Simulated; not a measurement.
The input, for the program:

```yaml
crystal:
  periodic: [false, false, false]
  atoms:
    - {symbol: N, position_ang: [0.000000, 0.000000, 0.399035]}
    - {symbol: Li, position_ang: [0.000000, 0.000000, -1.951394]}
    - {symbol: H, position_ang: [0.000000, 0.000000, 1.552359]}
basis:
  gaussian: {orbitals: 6-31G}
magnetization: {spin_polarized: false, initial_magnetization: 3}
hamiltonian: {xc: {name: PBE}}
correlation: {method: ccsdt, electrons: valence, diis_vectors: 12}
```

```sh
$ dft run in.yaml --threads 1 --pin off --events-out ev --progress --plain --max-ram 2393MiB
```

(1) Roughly how long does this take on 1 thread of Arm Neoverse N1, shared host, and how much host memory?

```
435 factors; integrals over basis functions are off by at most 1.7e-7 eV
mean field evaluation 1: about -1702.7703 eV, gradient 1.5e1 eV
mean field evaluation 2: about -1702.7659 eV, gradient 1.5e1 eV
mean field evaluation 4: about -1703.4628 eV, gradient 1.1e0 eV
mean field evaluation 8: about -1703.4722 eV, gradient 4.6e-3 eV
mean field evaluation 16: about -1700.6706 eV, gradient 9.1e0 eV
mean field evaluation 32: about -1703.1454 eV, gradient 5.4e0 eV
mean field -1703.47224527 eV, -62.6014503588 hartree, gradient 8.0e-7 eV, S^2 3.750000; 2 other end points of the search recorded, 0 dependent functions left out
1 core orbitals not correlated: weight in the atoms' cores, before any rotation towards them, 1.000 or more for the frozen orbitals, at most 0.000 for the correlated occupied ones
reference -1696.90189890 eV, -62.3599945832 hartree; 6, 3 occupied and 13, 16 virtual orbitals, 435 factors
second order -1.78726247 eV of doubles, -0.20232189 eV of singles
cycle   1  -2.24701366 eV  change   -2.6e-1 eV  update   4.9e-2
cycle   2  -2.40780647 eV  change   -1.6e-1 eV  update   2.6e-2
cycle   3  -2.43716058 eV  change   -2.9e-2 eV  update   1.1e-2
cycle   4  -2.43478310 eV  change    2.4e-3 eV  update   5.1e-3
cycle   5  -2.43662391 eV  change   -1.8e-3 eV  update   2.1e-3
cycle   6  -2.43719826 eV  change   -5.7e-4 eV  update   1.1e-3
cycle   7  -2.43739475 eV  change   -2.0e-4 eV  update   5.1e-4
cycle   8  -2.43772688 eV  change   -3.3e-4 eV  update   2.6e-4
cycle   9  -2.43776703 eV  change   -4.0e-5 eV  update   1.2e-4
cycle  10  -2.43777379 eV  change   -6.8e-6 eV  update   5.5e-5
cycle  11  -2.43780038 eV  change   -2.7e-5 eV  update   2.3e-5
cycle  12  -2.43780655 eV  change   -6.2e-6 eV  update   8.8e-6
cycle  13  -2.43780552 eV  change    1.0e-6 eV  update   3.9e-6
cycle  14  -2.43780640 eV  change   -8.8e-7 eV  update   1.8e-6
cycle  15  -2.43780696 eV  change   -5.6e-7 eV  update   8.1e-7
Total energy: -1699.33970587 eV, -62.4495823368 hartree
```

Results:

(1) 2.7 s wall and 0.09 GiB.
